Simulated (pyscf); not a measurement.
Elementary routes open to SnH₄ (SMILES [SnH4]) + HCl (SMILES Cl) in the gas phase (singlet surface):
A. Cl–SnH₃ (SMILES [Cl][SnH3]) + H₂ (SMILES [H][H]) (H–Sn, Cl–H broken; Cl–Sn, H–H formed)
B. SnH₂ (SMILES [SnH2]) [singlet] + H₂ (SMILES [H][H]) + HCl (SMILES Cl) (H–Sn, H–Sn, Cl–H broken; H–H, Cl–H formed)

Optimised with ωB97X-D3(BJ)/def2-SVP in PySCF.

Q: Rank the routes by free-energy barrier at 1200 K, lowest first, for ωB97M-D3(BJ)/def2-TZVP energies (ideal gas, 1 atm, RRHO with modes under 100 cm⁻¹ raised to 100, one conformer, R ln 2 for chiral ones without a mode under 150 cm⁻¹).

A: A (61.0 kcal/mol), B (74.6 kcal/mol)

Route A is the fastest of these, ahead of the next by 13.6 kcal/mol. The most stable products are those of B (ΔG = -18.3 kcal/mol), whose barrier is 13.6 kcal/mol higher: the kinetic and the thermodynamic product differ. At 298 K A is still the fastest. B: On the product side the descent ends in a complex, 7.8 kcal/mol under the separated species and 27.0 kcal/mol under the saddle at ωB97X-D3(BJ)/def2-TZVP. Only these routes are compared; each barrier is that of the saddle found, and lower ones may exist. Elements past Kr carry the def2 core potentials, without spin-orbit coupling.
